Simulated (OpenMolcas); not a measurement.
**A workflow on C2H5B (SMILES BC=C)**

Wanted: a single-point energy (HF/ANO-R0), then the excited states (CASSCF(2,3)/ANO-R2), then the vertical excitations (MC-PDFT[tPBE](2,3)/ANO-R2), then the excited states (MC-PDFT[tOPBE](2,3)/ANO-R2) of C2H5B. 

Program for the calculation: OpenMolcas 26.06.

**1. The structure to begin with**

C2H5B has 8 atoms, charge 0, and is taken as a singlet. As SMILES, `BC=C`. Geometry: relaxed at PBE0-D4/def2-TZVP.

Bond lengths: B1–C2 1.534 Å, C2–C3 1.339 Å, B1–H4 1.199 Å, B1–H5 1.197 Å, C2–H6 1.089 Å, C3–H7 1.086 Å, C3–H8 1.087 Å. Angles: B1–C2–C3 120.5°, B1–C2–H6 121.7°, C3–C2–H6 117.7°, C2–B1–H4 118.7°, C2–B1–H5 122.0°, C2–C3–H7 120.6°, C2–C3–H8 123.0°, H4–B1–H5 119.3°, H7–C3–H8 116.4°.

**2. The energy at HF/ANO-R0 (sfX2C) (run 1)**

Input file step1.inp:

```
&GATEWAY
  COORD
  8
  bohr
  B     -1.17011842     1.65596700    -1.31128096
  C      0.60849181     0.51684010     0.67557709
  C      0.86832915    -1.99233825     0.87966751
  H     -2.31756012     0.25681378    -2.67358452
  H     -1.44148309     3.88962328    -1.53710323
  H      1.69584022     1.69980865     1.96021291
  H     -0.17517761    -3.25505325    -0.35791413
  H      2.10572182    -2.87956467     2.25916758
  BASIS
  ANO-R0
  GROUP
  NoSym

&SEWARD

&SCF
  PRORBITALS
  1 2
```

Launch:

```
$ export MOLCAS_MEM=1860
$ pymolcas step1.inp > step1.log
```

Log (excerpt; [...] marks lines left out):

```text
--- Start Module: gateway ---
[...]
--- Stop Module: gateway /rc=_RC_ALL_IS_WELL_ ---
--- Start Module: seward ---
[...]
      Basis functions           20
--- Stop Module: seward /rc=_RC_ALL_IS_WELL_ ---
[...]
--- Start Module: scf ---
[...]
       Convergence after  10 Iterations
[...]
::    Total SCF energy                               -102.8106253815
[...]
      Total spin, S                                     0.0000000000
[...]
      Total electronic charge=   22.000000
      Total            charge=   -0.000000
[...]
      Dipole Moment (debye):
      Origin of the operator (angstrom)=    0.0622    0.0031    0.0512
                   X=  1.1279E+00               Y= -1.3127E+00               Z=  1.2388E+00           Total=  2.1284E+00
      Quadrupole Moment (debye*angstrom):
[...]
--- Stop Module: scf /rc=_RC_ALL_IS_WELL_ ---
[...]
```

Wall time 4.5 s (1 thread of AMD EPYC 7R43 (Zen 3), shared host); peak memory 0.36 GiB.

**3. The vertical excitations at CASSCF(2,3)/ANO-R2 (sfX2C, RICD fitting, 5 states averaged) (run 2)**

Input file step2.input:

```
* C2H5B CASSCF

&GATEWAY
 Coord
 8
 bohr
 B     -1.17011842     1.65596700    -1.31128096
 C      0.60849181     0.51684010     0.67557709
 C      0.86832915    -1.99233825     0.87966751
 H     -2.31756012     0.25681378    -2.67358452
 H     -1.44148309     3.88962328    -1.53710323
 H      1.69584022     1.69980865     1.96021291
 H     -0.17517761    -3.25505325    -0.35791413
 H      2.10572182    -2.87956467     2.25916758
 Basis = ANO-R0
 Group = NoSym

&SEWARD

&RASSCF
 FileOrb = $CurrDir/step1.ScfOrb
 Alter = 1
 1 13 14
 Spin = 1
 Nactel = 2 0 0
 Inactive = 10
 Ras2 = 3
 CIRoot = 5 5 1
 OrbListing = Nothing
>>> COPY $Project.RunFile RUNFIL1
>>> COPY $Project.RasOrb INPORB

&GATEWAY
 Coord
 8
 bohr
 B     -1.17011842     1.65596700    -1.31128096
 C      0.60849181     0.51684010     0.67557709
 C      0.86832915    -1.99233825     0.87966751
 H     -2.31756012     0.25681378    -2.67358452
 H     -1.44148309     3.88962328    -1.53710323
 H      1.69584022     1.69980865     1.96021291
 H     -0.17517761    -3.25505325    -0.35791413
 H      2.10572182    -2.87956467     2.25916758
 Basis = ANO-R2
 Group = NoSym
 RICD

&SEWARD
>>> COPY $Project.RunFile RUNFIL2

&EXPBAS

&RASSCF
 FileOrb = $Project.ExpOrb
 Spin = 1
 Nactel = 2 0 0
 Inactive = 10
 Ras2 = 3
 CIRoot = 5 5 1
 OrbListing = Nothing
 OrbAppear = Compact
```

Launch:

```
$ export MOLCAS_MEM=1860
$ pymolcas step2.input > step2.log
```

Log (excerpt; [...] marks lines left out):

```text
--- Start Module: gateway ---
[...]
      Basis functions           20
[...]
      Number of active orbitals                  3
[...]
      Spin quantum number                      0.0
[...]
      Active orbitals                            3
[...]
      Number of CSFs                             6
[...]
      Number of root(s) required                 5
[...]
      Convergence after  8 iterations
[...]
      printout of CI-coefficients larger than  0.05 for root  1
      energy=    -102.838626
      conf/sym  111     Coeff  Weight
             1  200   0.70276 0.49387
             2  ud0   0.16076 0.02584
             3  u0d  -0.68676 0.47164
             5  0ud  -0.08554 0.00732
[...]
      Natural orbitals and occupation numbers for root  1
      sym 1:   1.898769   0.002237   0.098994
      Natural orbitals and occupation numbers for root  2
      sym 1:   1.247379   0.033928   0.718692
      Natural orbitals and occupation numbers for root  3
      sym 1:   0.166823   0.578438   1.254739
[...]
::    RASSCF root number  1 Total energy:   -102.83862561
::    RASSCF root number  2 Total energy:   -102.56975812
[...]
      Basis functions          169
[...]
      Convergence after 19 iterations
[...]
      Natural orbitals and occupation numbers for root  2
      sym 1:   1.228754   0.008386   0.762860
      Natural orbitals and occupation numbers for root  3
      sym 1:   0.875447   0.067380   1.057174
      Natural orbitals and occupation numbers for root  4
      sym 1:   0.067624   0.066377   1.865999
      Natural orbitals and occupation numbers for root  5
      sym 1:   0.019688   0.496496   1.483816
      ************************************************************************************************************************
      *                                                    Final results                                                     *
[...]
::    RASSCF root number  2 Total energy:   -103.12296741
::    RASSCF root number  3 Total energy:   -103.01701571
::    RASSCF root number  4 Total energy:   -102.90832854
::    RASSCF root number  5 Total energy:   -102.78171494
[...]
      Total electronic charge=   22.000000
      Total            charge=   -0.000000
[...]
      Dipole Moment (debye):
      Origin of the operator (angstrom)=    0.0622    0.0031    0.0512
                   X=  3.5030E+00               Y= -2.4885E+00               Z=  3.9310E+00           Total=  5.8237E+00
      Quadrupole Moment (debye*angstrom):
[...]
```

Run time: 73 s. Hardware: 1 thread of AMD EPYC 7R43 (Zen 3), shared host; peak memory 0.38 GiB.

The roots found:

```
excited state  energy (eV)
            1        6.723
            2        9.606
            3       12.563
            4       16.009
```

**4. The excited states at MC-PDFT[tPBE](2,3)/ANO-R2 (sfX2C, RICD fitting, 5 states averaged) (run 3)**

Input file step3.input:

```
&gateway
 coord
 8
 bohr
 B     -1.17011842     1.65596700    -1.31128096
 C      0.60849181     0.51684010     0.67557709
 C      0.86832915    -1.99233825     0.87966751
 H     -2.31756012     0.25681378    -2.67358452
 H     -1.44148309     3.88962328    -1.53710323
 H      1.69584022     1.69980865     1.96021291
 H     -0.17517761    -3.25505325    -0.35791413
 H      2.10572182    -2.87956467     2.25916758
 basis
 ANO-R2
 group
 NoSym
 ricd

&seward

&rasscf
 fileorb
 $CurrDir/step2.RasOrb
 spin
 1
 nactel
 2 0 0
 inactive
 10
 ras2
 3
 ciroot
 5 5 1
 orblisting
 Nothing
 orbappear
 Compact

&mcpdft
 ksdft
 T:PBE
```

Launch:

```
$ export MOLCAS_MEM=1860
$ pymolcas step3.input > step3.log
```

Log:

```text
--- Start Module: gateway ---

                                              &GATEWAY

                       available to each process: 1.9 GB of memory, 1 thread

++    Symmetry information:
      ---------------------

                    Character Table for C1

                             E
                    a        1  x, y, xy, Rz, z, xz, Ry, yz, Rx, I
--

++    Basis set information:
      ----------------------

      Basis set label: B.ANO-R...4S4P2D1F.

      Electronic valence basis set:
      ------------------
      Associated Effective Charge   5.000000 au
      Associated Actual Charge      5.000000 au
      Nuclear Model: Finite nucleus - Gaussian distribution
        Gaussian exponent, Xi/bohr**(-2):  7.11787E+08

      Shell  nPrim  nBasis  Cartesian Spherical Contaminant
         s      12       4        X
         p       7       4        X
         d       3       2                 X
         f       2       1                 X

      Basis set label: C.ANO-R...4S4P2D1F.

      Electronic valence basis set:
      ------------------
      Associated Effective Charge   6.000000 au
      Associated Actual Charge      6.000000 au
      Nuclear Model: Finite nucleus - Gaussian distribution
        Gaussian exponent, Xi/bohr**(-2):  6.80775E+08

      Shell  nPrim  nBasis  Cartesian Spherical Contaminant
         s      12       4        X
         p       7       4        X
         d       3       2                 X
         f       2       1                 X

      Basis set label: H.ANO-R...3S2P1D.

      Electronic valence basis set:
      ------------------
      Associated Effective Charge   1.000000 au
      Associated Actual Charge      1.000000 au
      Nuclear Model: Finite nucleus - Gaussian distribution
        Gaussian exponent, Xi/bohr**(-2):  2.12482E+09

      Shell  nPrim  nBasis  Cartesian Spherical Contaminant
         s       7       3        X
         p       4       2        X
         d       2       1                 X
--

++    Molecular structure info:
      -------------------------

                    ************************************************
                    **** Cartesian Coordinates / bohr, angstrom ****
                    ************************************************

     Center  Label                x              y              z                     x              y              z
        1      B1              -1.170118       1.655967      -1.311281             -0.619200       0.876300      -0.693900
        2      C2               0.608492       0.516840       0.675577              0.322000       0.273500       0.357500
        3      C3               0.868329      -1.992338       0.879668              0.459500      -1.054300       0.465500
[... 4 lines of this table left out ...]
        8      H8               2.105722      -2.879565       2.259168              1.114300      -1.523800       1.195500

                    ***************************************
                    *    InterNuclear Distances / bohr    *
                    ***************************************

               1 B1            2 C2            3 C3            4 H4            5 H5            6 H6
    1 B1       0.000000
    2 C2       2.899771        0.000000
    3 C3       4.718650        2.530839        0.000000
    4 H4       2.264978        4.454916        5.275810        0.000000
    5 H5       2.261383        4.524822        6.765610        3.905945        0.000000
    6 H6       4.349519        2.057190        3.935010        6.297753        5.183561        0.000000
    7 H7       5.100680        3.988662        2.053038        4.720735        7.351219        5.781442
    8 H8       6.637038        4.035470        2.054588        7.330371        8.533243        4.607389

               7 H7            8 H8
    7 H7       0.000000
    8 H8       3.491792        0.000000

                    *******************************************
                    *    InterNuclear Distances / angstrom    *
                    *******************************************

               1 B1            2 C2            3 C3            4 H4            5 H5            6 H6
    1 B1       0.000000
    2 C2       1.534493        0.000000
    3 C3       2.497002        1.339262        0.000000
    4 H4       1.198574        2.357440        2.791839        0.000000
    5 H5       1.196673        2.394433        3.580207        2.066937        0.000000
    6 H6       2.301666        1.088618        2.082317        3.332627        2.743022        0.000000
    7 H7       2.699164        2.110709        1.086421        2.498106        3.890098        3.059408
    8 H8       3.512170        2.135479        1.087241        3.879065        4.515598        2.438125

               7 H7            8 H8
    7 H7       0.000000
    8 H8       1.847777        0.000000

                    **************************************
                    *    Valence Bond Angles / degree    *
                    **************************************
                          Atom centers                 Phi
                      2 C2       1 B1       4 H4       118.70
                      2 C2       1 B1       5 H5       122.01
                      4 H4       1 B1       5 H5       119.29
                      1 B1       2 C2       3 C3       120.51
                      1 B1       2 C2       6 H6       121.75
                      3 C3       2 C2       6 H6       117.74
                      2 C2       3 C3       7 H7       120.60
                      2 C2       3 C3       8 H8       122.96
                      7 H7       3 C3       8 H8       116.44

[... 68 lines left out ...]
      Nuclear repulsion energy =   58.08744224
[... 40 lines left out ...]
      weights                                0.200 0.200 0.200 0.200 0.200
[... 27 lines left out ...]
                                         RASSCF iterations: Energy and convergence statistics
[... 9 lines left out ...]
      No convergence after200 iterations
[... 7 lines left out ...]
      Note: transformation to natural orbitals
[... 2 lines left out ...]
      printout of CI-coefficients larger than  0.05 for root  1
      energy=    -103.365332
      conf/sym  111     Coeff  Weight
[... 6 lines left out ...]
      printout of CI-coefficients larger than  0.05 for root  2
      energy=    -103.105254
      conf/sym  111     Coeff  Weight
[... 6 lines left out ...]
      printout of CI-coefficients larger than  0.05 for root  3
      energy=    -103.048685
      conf/sym  111     Coeff  Weight
[... 6 lines left out ...]
      printout of CI-coefficients larger than  0.05 for root  4
      energy=    -102.906431
      conf/sym  111     Coeff  Weight
[... 6 lines left out ...]
      printout of CI-coefficients larger than  0.05 for root  5
      energy=    -102.809574
      conf/sym  111     Coeff  Weight
[... 4 lines left out ...]
      Natural orbitals and occupation numbers for root  1
[... 2 lines left out ...]
      Natural orbitals and occupation numbers for root  2
[... 2 lines left out ...]
      Natural orbitals and occupation numbers for root  3
[... 2 lines left out ...]
      Natural orbitals and occupation numbers for root  4
[... 2 lines left out ...]
      Natural orbitals and occupation numbers for root  5
[... 3 lines left out ...]
      *                                                    Final results                                                     *
[... 2 lines left out ...]
++    Final optimization conditions:
[... 3 lines left out ...]
      RASSCF energy for state  5                   -102.80957353
[... 9 lines left out ...]
      Final state energy(ies):
[... 2 lines left out ...]
::    RASSCF root number  1 Total energy:   -103.36533152
::    RASSCF root number  2 Total energy:   -103.10525420
::    RASSCF root number  3 Total energy:   -103.04868483
::    RASSCF root number  4 Total energy:   -102.90643144
::    RASSCF root number  5 Total energy:   -102.80957353
      Von Neumann Entropy (Root   1) =  0.21315
[... 28 lines left out ...]
      Dipole Moment (debye):
[... 48 lines left out ...]
      Von Neumann Entropy (Root   2) =  0.99406
[... 28 lines left out ...]
      Dipole Moment (debye):
[... 47 lines left out ...]
      Von Neumann Entropy (Root   3) =  1.02971
[... 28 lines left out ...]
      Dipole Moment (debye):
[... 45 lines left out ...]
--

      Von Neumann Entropy (Root   4) =  0.25185

      Mulliken population analysis for root number:  4
      -----------------------------------------------

++    Molecular charges:
      ------------------

      Mulliken charges per centre
      ---------------------------

                B1      C2      C3      H4      H5      H6      H7      H8
      Total    5.6467  5.5443  6.3417  0.9476  0.9853  0.8105  0.8450  0.8790

      N-E     -0.6467  0.4557 -0.3417  0.0524  0.0147  0.1895  0.1550  0.1210

      Total electronic charge=   22.000000

      Total            charge=   -0.000000
--

      Expectation values of various properties for root number:  4
      -----------------------------------------------------------

++    Molecular properties:
      ---------------------

      Charge (e):
                      =   -0.0000
      Dipole Moment (debye):
      Origin of the operator (angstrom)=    0.0622    0.0031    0.0512
                   X=  1.6115E+00               Y= -9.5029E-01               Z=  2.2163E+00           Total=  2.9003E+00
      Quadrupole Moment (debye*angstrom):
      Origin of the operator (angstrom)=    0.0622    0.0031    0.0512
                  XX= -2.3002E+01              XY=  2.5869E+00              XZ=  7.4916E-01              YY= -2.5488E+01
                  YZ=  2.4303E+00              ZZ= -2.2539E+01
      In traceless form (debye*angstrom)
                  XX=  1.0116E+00              XY=  3.8803E+00              XZ=  1.1237E+00              YY= -2.7174E+00
                  YZ=  3.6454E+00              ZZ=  1.7058E+00
--

      LoProp population analysis for root number:  4
      -----------------------------------------------

++    LoProp analysis:
      ----------------

++    Static properties:
      ------------------

      LoProp Charges per center

                   B1       C2       C3       H4       H5       H6       H7       H8
      Nuclear      5.0000   6.0000   6.0000   1.0000   1.0000   1.0000   1.0000   1.0000
      Electronic  -5.5933  -5.8650  -6.6825  -0.8817  -0.8764  -0.7001  -0.6922  -0.7088

      Total       -0.5933   0.1350  -0.6825   0.1183   0.1236   0.2999   0.3078   0.2912
--

      Natural Bond Order analysis for root number:  4

++    Natural Bond Order analysis
      ---------------------------
      Based on LoProp computed density
      -------------------------------------------------------------------------------------
      Atom A       Atom B       Bond Order
        B1           H4             0.783
      -------------------------------------------------------------------------------------
      NBO located      1.566 electrons involved in    1 bonds.
      NBO located      1.000 non-bonded electrons on atom B1
      NBO located      0.996 non-bonded electrons on atom C2
      NBO located      0.900 non-bonded electrons on atom C2
      NBO located      0.997 non-bonded electrons on atom C3
      The remaining    7.058 electrons are to be considered as diffuse
--

--

      Von Neumann Entropy (Root   5) =  1.00820

      Mulliken population analysis for root number:  5
      -----------------------------------------------

++    Molecular charges:
      ------------------

      Mulliken charges per centre
      ---------------------------

                B1      C2      C3      H4      H5      H6      H7      H8
      Total    5.6469  5.2663  5.9513  0.9564  1.0063  1.1089  0.9427  1.1212

      N-E     -0.6469  0.7337  0.0487  0.0436 -0.0063 -0.1089  0.0573 -0.1212

      Total electronic charge=   22.000000

      Total            charge=   -0.000000
--

      Expectation values of various properties for root number:  5
      -----------------------------------------------------------

++    Molecular properties:
      ---------------------

      Charge (e):
                      =   -0.0000
      Dipole Moment (debye):
      Origin of the operator (angstrom)=    0.0622    0.0031    0.0512
                   X=  3.6732E+00               Y= -1.4931E+00               Z= -1.1087E+00           Total=  4.1171E+00
      Quadrupole Moment (debye*angstrom):
      Origin of the operator (angstrom)=    0.0622    0.0031    0.0512
                  XX= -3.3279E+01              XY= -9.5670E-01              XZ= -1.6856E+00              YY= -3.1878E+01
                  YZ=  3.9254E+00              ZZ= -3.2661E+01
      In traceless form (debye*angstrom)
                  XX= -1.0099E+00              XY= -1.4350E+00              XZ= -2.5284E+00              YY=  1.0925E+00
                  YZ=  5.8881E+00              ZZ= -8.2532E-02
--

      LoProp population analysis for root number:  5
      -----------------------------------------------

++    LoProp analysis:
      ----------------

++    Static properties:
      ------------------

      LoProp Charges per center

                   B1       C2       C3       H4       H5       H6       H7       H8
      Nuclear      5.0000   6.0000   6.0000   1.0000   1.0000   1.0000   1.0000   1.0000
      Electronic  -5.5667  -5.9305  -6.2839  -0.8966  -0.8959  -0.8383  -0.7527  -0.8353

      Total       -0.5667   0.0695  -0.2839   0.1034   0.1041   0.1617   0.2473   0.1647
--

      Natural Bond Order analysis for root number:  5

++    Natural Bond Order analysis
      ---------------------------
      Based on LoProp computed density
      -------------------------------------------------------------------------------------
      Atom A       Atom B       Bond Order
      -------------------------------------------------------------------------------------
      NBO located      0.999 non-bonded electrons on atom B1
      NBO located      0.996 non-bonded electrons on atom C2
      NBO located      0.997 non-bonded electrons on atom C3
      The remaining    8.288 electrons are to be considered as diffuse
--

--

      Average orbitals are written to the RASORB file
      Natural orbitals for root   1 are written to the RASORB.1 file
      Natural orbitals for root   2 are written to the RASORB.2 file
      Natural orbitals for root   3 are written to the RASORB.3 file
      Natural orbitals for root   4 are written to the RASORB.4 file
      Natural orbitals for root   5 are written to the RASORB.5 file
      Spin density orbitals for root   1 are written to the SPDORB.1 file
      Spin density orbitals for root   2 are written to the SPDORB.2 file
      Spin density orbitals for root   3 are written to the SPDORB.3 file
      Spin density orbitals for root   4 are written to the SPDORB.4 file
      Spin density orbitals for root   5 are written to the SPDORB.5 file

--- Stop Module: rasscf /rc=_RC_NOT_CONVERGED_ ---
           step3.RasOrb step3.RasOrb.1 step3.RasOrb.2 step3.RasOrb.3 step3.RasOrb.4 step3.RasOrb.5 step3.rasscf.h5 step3.SpdOrb.1 step3.SpdOrb.2 step3.SpdOrb.3 step3.SpdOrb.4
           step3.SpdOrb.5 xmldump
--- Module rasscf spent 5 minutes 41 seconds ---

.#######################.
.# Convergence problem #.
.#######################.

    Timing: Wall=351.61 User=340.30 System=9.62
```

It took 5.9 min on 1 thread of AMD EPYC 7R43 (Zen 3), shared host; peak memory 0.17 GiB.

The run stopped without converging.

(Continued in part 2 of 2.)
